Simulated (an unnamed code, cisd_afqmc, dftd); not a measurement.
Reaction: H2O2 (SMILES OO) → H2O2+ (parent SMILES OO, doublet) + e-
Each species at its own B3LYP-D3(BJ)/def2-TZVP minimum (unnamed code).

Wanted: adiabatic ionisation energy (0 K, harmonic B3LYP-D3(BJ) zero-point energies), in eV. UHF or UKS for unpaired electrons; spin-orbit terms are left out. Cores are frozen in correlated methods. Rows without X2C or -DK are non-relativistic. AFQMC/CISD: phaseless, guided by CISD from CCSD amplitudes; bars are statistical, one sigma. Outlying blocks are dropped, and bars are widened where a walk drifts. Over all cases where full CI ran beside it in this data, AFQMC minus full CI had a median of +0.1 mEh and passed +0.4 mEh in a tenth of the cases. CBS(X,Y): correlation extrapolated as X^-3, Hartree-Fock from the larger set (Q,5: extrapolated as (X+1)exp(-9√X)). A bracket is a step between two methods taken in the basis named. Functionals run without relativity, which enters their misses. Double hybrids freeze cores in their MP2 part. 'core' is core correlation in cc-pwCVTZ, 'X2C' scalar relativity in cc-pVTZ-DK, both at CCSD(T).

Measured: 10.58 eV (CCCBDB table in ASE).

| level | program | adiabatic ionisation energy (eV) | error against that value |
|---|---|---|---|
| HF/cc-pV5Z | unnamed code | 9.65 | -0.93 |
| PBE-D3(BJ)/def2-TZVPD | unnamed code + dftd3 | 10.27 | -0.31 |
| r2SCANh-D4/def2-TZVPD | unnamed code + dftd4 | 10.32 | -0.26 |
| B2PLYP-D3(BJ)/def2-TZVPD | unnamed code + dftd3 | 10.45 | -0.13 |
| B2PLYP-D4/def2-TZVPD | unnamed code + dftd4 | 10.46 | -0.12 |
| B2GP-PLYP/def2-TZVPD | unnamed code | 10.47 | -0.11 |
| MP2/cc-pVDZ | unnamed code | 9.93 | -0.65 |
| CCSD/cc-pVDZ | unnamed code | 10.02 | -0.56 |
| CCSD/cc-pVTZ | unnamed code | 10.41 | -0.17 |
| CCSD/CBS(cc-pVTZ,cc-pVQZ) | unnamed code | 10.62 | 0.04 |
| CCSD(T)/CBS(cc-pVTZ,cc-pVQZ) + core + X2C | unnamed code | 10.65 | 0.07 |
| CCSDT(Q)/cc-pVDZ | unnamed code | 9.98 | -0.60 |
| CCSDT(Q)/cc-pVTZ | unnamed code | 10.40 | -0.18 |
| AFQMC/CISD/cc-pVDZ | cisd_afqmc | 10.02 ± 0.02 | -0.56 |
| CCSD(T)/CBS(cc-pVQZ,cc-pV5Z) + [AFQMC/CISD - CCSD(T)]/cc-pVDZ + core + X2C | unnamed code + cisd_afqmc | 10.71 ± 0.02 | 0.13 |
| CCSD(T)/CBS(cc-pVQZ,cc-pV5Z) + [CCSDT(Q) - CCSD(T)]/cc-pVTZ + core + X2C | unnamed code | 10.66 | 0.08 |
